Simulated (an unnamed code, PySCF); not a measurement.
Zinc-blende AlN (metastable phase): equilibrium lattice constant a by level of theory

No measured value is used here.

```json
[
 {"level (code)": "LDA (unnamed code)", "value (Å)": "4.342"},
 {"level (code)": "PBE (unnamed code)", "value (Å)": "___"},
 {"level (code)": "PBEsol-D3(BJ) (unnamed code)", "value (Å)": "4.352"},
 {"level (code)": "r²SCAN+rVV10 (unnamed code)", "value (Å)": "4.365"},
 {"level (code)": "PBE0 (unnamed code)", "value (Å)": "4.365"},
 {"level (code)": "MP2 (PySCF)", "value (Å)": "___"},
 {"level (code)": "CCSD (PySCF)", "value (Å)": "4.374 ± 0.02"}
]
```

Question: Complete the blanks.

Answer: 
- PBE (unnamed code), value (Å): 4.403
- MP2 (PySCF), value (Å): 4.388 ± 0.02

A ± on a computed value is a rough bar: the spread of its extrapolation, a floor set from checks against published values, or a statistical error. Cutoffs and k meshes differ between the levels. The unnamed code's density-functional and Hartree–Fock values are scalar-relativistic unless marked +SOC, with PAW data made under PBE.
